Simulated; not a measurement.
Spectroscopic constants of H₂, closed-shell singlet (the spin of the measured ground state).

D_e counts from the fitted minimum to each atom's lowest state at the same level, without counterpoise. The singlet is restricted.

CBS: X⁻³ extrapolation of the correlation energy, Hartree–Fock from the larger set.

The values were computed with Gaussian orbitals. Values without a source in brackets are computed.

```csv
level,bond energy D_e (kJ/mol)
PBE/def2-TZVPP,___
CAM-B3LYP/def2-TZVPP,456.7
CCSD/aug-cc-pVTZ,454.2
CCSD/def2-QZVPP,456.6
CCSD/aug-cc-pV5Z,457.5
CCSD(T)/def2-TZVPP,453.5
CCSD(T)/def2-QZVPP,456.6
"CCSD(T)/CBS(def2-TZVPP, def2-QZVPP)",458.4
"CCSD(T)/CBS(aug-cc-pVQZ, aug-cc-pV5Z)",458.2
```

Task: Fill in the missing entries.

Result: 
- PBE/def2-TZVPP, bond energy D_e (kJ/mol): 438.3
